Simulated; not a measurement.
`C/N=C(\C)S` + HCl → `C/N=C(/C)Cl` + H₂S  (substitution at a C–S bond)

Computed with an electronic-structure code on PBE0-D4/def2-TZVP structures; ΔE is electronic, products minus reactants. CBS: MP2 limit from def2 TZ/QZ plus the TZ coupled-cluster correction, frozen cores. This one scheme is used for every species. Double bonds are as drawn, so ΔE can hold a change between cis and trans. Functionals use def2-TZVPP. One conformer a species, not always the lowest.

`C/N=C(\C)S`:

Cartesian coordinates in Å:
```
C -1.603 0.414 0.167
N -0.298 0.901 0.551
C 0.717 0.241 0.194
C 0.721 -1.029 -0.606
S 2.333 0.793 0.636
H -2.365 1.081 0.569
H -1.725 0.380 -0.923
H -1.800 -0.595 0.550
H 0.235 -0.864 -1.571
H 1.730 -1.401 -0.784
H 0.153 -1.803 -0.082
H 1.903 1.881 1.297
```

HCl:

Z-matrix (Å, degrees):
```
Cl
H 1 1.279
```

`C/N=C(/C)Cl`:

Z-matrix (Å, degrees):
```
C
N 1 1.433
H 1 1.094 2 113.8
H 1 1.093 2 108.6 3 122.0
H 1 1.093 2 108.6 3 -122.0
C 2 1.242 1 124.6 3 0.1
Cl 6 1.791 2 123.8 1 0.1
C 6 1.486 2 124.6 1 -179.9
H 8 1.092 6 110.1 2 120.9
H 8 1.092 6 110.1 2 -120.9
H 8 1.089 6 109.2 2 -0.0
```

H₂S:

Z-matrix (Å, degrees):
```
S
H 1 1.341
H 1 1.341 2 92.3
```

```
        level  ΔE (eV)
       PBE-D4    -0.10
HF/def2-QZVPP    -0.10
```

(1) What does CCSD(T)/CBS give? (Estimate.)

Largest T1 diagnostic among the species: 0.012.

Answers

(1) The calculation gave: -0.05 eV. The listed levels differ from it by -0.05, -0.05 eV.

From PBE to PBE0 (25 % exact exchange), in def2-TZVPP and without D4, ΔE moves by +0.04 eV. In def2-TZVPP, CCSD(T) changes the Hartree–Fock value by +0.05 eV (the triples alone add −0.00 eV) and MP2 changes it by +0.07 eV.

CCSD(T)/CBS has its own doubt, a few kJ/mol and more with outer-core shells, so smaller differences from it don't rank the levels.

Wall-clock times of runs on species here (2 to 12 atoms): PBE-D4/def2-TZVPP single point (4 runs), 0.2 to 2.8 s each; PBE0-D4/def2-TZVP vibrational analysis (3 runs), 1.5 s to 3.1 min each; PBE0-D4/def2-TZVP relaxation (4 runs), 0.6 to 41 s each; CCSD(T)/def2-TZVPP single point (4 runs), 0.25 s to 3 min each. They ran on 2 to 4 threads of Arm Neoverse V1 (where recorded). Some hosts were shared with other jobs. The program was a development build.
